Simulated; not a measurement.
## Molecular dynamics of C2H4Cl2

Input:

```yaml
crystal:
  periodic: [false, false, false]
  atoms:
    - { symbol: Cl, position_ang: [-1.637713, -0.906489, 1.312136] }
    - { symbol: C, position_ang: [-0.322041, 0.464682, -0.518527] }
    - { symbol: Cl, position_ang: [-0.842149, -0.107351, -2.007155] }
    - { symbol: H, position_ang: [-0.920085, 1.281514, -0.108379] }
    - { symbol: C, position_ang: [0.832696, -0.026041, 0.117545] }
    - { symbol: H, position_ang: [1.313355, 0.667998, 0.816387] }
    - { symbol: H, position_ang: [1.4916, -0.675974, -0.464986] }
    - { symbol: H, position_ang: [0.084336, -0.698341, 0.85298] }
basis:
  gaussian: { orbitals: def2-SVP }
hamiltonian:
  xc: pbe0
  dispersion: d4
md:
  timestep: 0.5
  n_steps: 200
  ensemble: nve
  temperature: 100.0
  initial_velocities: maxwell_boltzmann
  seed: 9508
```

Launched with:

```bash
$ dft run input.yaml --threads 2 --pin off --max-ram 3072MiB --backend cpu --events-out ev --progress --plain --runs-dir out
```

It starts at the highest image of a converged band. Of that band: Neighbouring images differ by up to 1.5 eV, so the band resolves the path poorly. A vibrational analysis at the climbing image gives one clearly imaginary mode, 1413i cm⁻¹: a first-order saddle point.

Output, in part (step lines, the closing report, with atoms numbered from 0):

```
md step     0: t =     0.00 fs  T =   100.0 K  F+E_penalty+E_count = -27162.08405112 eV  E_kin = 0.077556 eV  conserved = -27162.00649512 eV  (29 SCF iters)
md step     1: t =     0.50 fs  T =    97.2 K  F+E_penalty+E_count = -27162.08178697 eV  E_kin = 0.075353 eV  conserved = -27162.00643413 eV  (28 SCF iters)
md step     2: t =     1.00 fs  T =    89.6 K  F+E_penalty+E_count = -27162.07582624 eV  E_kin = 0.069525 eV  conserved = -27162.00630151 eV  (28 SCF iters)
md step     3: t =     1.50 fs  T =    80.0 K  F+E_penalty+E_count = -27162.06821152 eV  E_kin = 0.062065 eV  conserved = -27162.00614672 eV  (28 SCF iters)
md step     4: t =     2.00 fs  T =    71.4 K  F+E_penalty+E_count = -27162.06136384 eV  E_kin = 0.055346 eV  conserved = -27162.00601740 eV  (28 SCF iters)
md step     5: t =     2.50 fs  T =    66.2 K  F+E_penalty+E_count = -27162.05732505 eV  E_kin = 0.051377 eV  conserved = -27162.00594801 eV  (28 SCF iters)
md step     6: t =     3.00 fs  T =    66.1 K  F+E_penalty+E_count = -27162.05719897 eV  E_kin = 0.051244 eV  conserved = -27162.00595490 eV  (28 SCF iters)
md step     7: t =     3.50 fs  T =    70.7 K  F+E_penalty+E_count = -27162.06088519 eV  E_kin = 0.054851 eV  conserved = -27162.00603448 eV  (28 SCF iters)
[... lines left out ...]
Total energy: -27163.38661227 eV, -998.2360459962 hartree
Atom 0 at    -1.516827    -0.649389     0.922789 Å, force    -2.711479    -3.169177     3.556392 eV/Å
Atom 1 at    -0.549406     0.073217    -0.178006 Å, force     2.174404     4.599413     1.240073 eV/Å
Atom 2 at    -0.961542    -0.246217    -1.751084 Å, force    -0.265114    -1.682670    -4.089003 eV/Å
Atom 3 at    -1.038793     1.069427    -0.130483 Å, force     1.626584     0.475552     0.325213 eV/Å
Atom 4 at     0.969091    -0.014786     0.206371 Å, force    -0.384552    -0.294857    -1.184347 eV/Å
Atom 5 at     1.116531    -0.823182     0.959255 Å, force     0.024338     0.171445    -0.690042 eV/Å
Atom 6 at     1.444917     0.890984     0.610462 Å, force    -0.596074     0.243999     0.090133 eV/Å
Atom 7 at     1.478035    -0.189695    -0.772078 Å, force     0.131892    -0.343704     0.751582 eV/Å
Dipole moment:     0.262312     0.204593     0.095381 e Å
```

The steps, from the saved trajectory:

| time (fs) | T (K) | potential energy less start (eV) | conserved less start (meV/atom) |
| --- | --- | --- | --- |
| 0.0 | 100 | 0.000 | 0.00 |
| 3.0 | 66 | 0.027 | 0.07 |
| 6.0 | 95 | 0.004 | 0.02 |
| 9.0 | 143 | -0.033 | 0.05 |
| 12.0 | 287 | -0.145 | 0.06 |
| 15.0 | 543 | -0.344 | 0.00 |
| 18.0 | 758 | -0.510 | 0.05 |
| 21.0 | 1010 | -0.706 | 0.00 |
| 24.0 | 1261 | -0.900 | 0.06 |
| 27.0 | 1657 | -1.207 | 0.02 |
| 30.0 | 2122 | -1.568 | -0.02 |
| 33.0 | 2449 | -1.822 | -0.05 |
| 36.0 | 2369 | -1.761 | -0.17 |
| 39.0 | 1612 | -1.173 | -0.02 |
| 42.0 | 942 | -0.652 | 0.12 |
| 45.0 | 1212 | -0.862 | 0.01 |
| 48.0 | 1832 | -1.344 | -0.16 |
| 51.0 | 2035 | -1.501 | -0.04 |
| 54.0 | 2221 | -1.645 | -0.02 |
| 57.0 | 2405 | -1.789 | -0.11 |
| 60.0 | 2246 | -1.664 | -0.04 |
| 63.0 | 1939 | -1.427 | -0.06 |
| 66.0 | 1568 | -1.139 | -0.02 |
| 69.0 | 1214 | -0.864 | 0.00 |
| 72.0 | 1002 | -0.699 | 0.05 |
| 75.0 | 1106 | -0.780 | 0.01 |
| 78.0 | 1332 | -0.956 | -0.03 |
| 81.0 | 1572 | -1.142 | -0.01 |
| 84.0 | 1775 | -1.300 | -0.08 |
| 87.0 | 1811 | -1.327 | -0.05 |
| 90.0 | 1795 | -1.315 | -0.09 |
| 93.0 | 1642 | -1.197 | -0.08 |
| 96.0 | 1495 | -1.082 | 0.01 |
| 99.0 | 1699 | -1.241 | -0.12 |

All steps were run. The conserved energy stayed within 0.18 meV per atom of its start (net change -0.16 meV per atom), so the integration is sound. The system heated up, since it started high on the potential surface and ran downhill. A run of 0.1 ps of so small a system gives no equilibrium averages. The orbitals stay closed-shell, which can raise the energy where a bond breaks towards radicals; this wasn't checked here.

The step under study would form Cl1–H8 and break Cl1–C2, C5–H8. These pairs go: Cl1–H8 1.79 → 3.47 Å, Cl1–C2 2.64 → 1.63 Å, C5–H8 1.25 → 1.12 Å. In the last frame they stand as before the step (other bonds may differ from the relaxed reactants and products). It ends as one piece, C2H4Cl2. Pairs count as bonded within 1.25 times the sum of covalent radii (0.12 Å more for H–H).

Last frame:

```xyz
8
Properties=species:S:1:pos:R:3
Cl -1.517 -0.649 0.923
C -0.549 0.073 -0.178
Cl -0.962 -0.246 -1.751
H -1.039 1.069 -0.131
C 0.969 -0.015 0.206
H 1.117 -0.823 0.959
H 1.445 0.891 0.611
H 1.478 -0.190 -0.772
```

Run time: 5.8 min on 2 threads of Arm Neoverse V1 (shared host), peak memory 0.16 GiB.
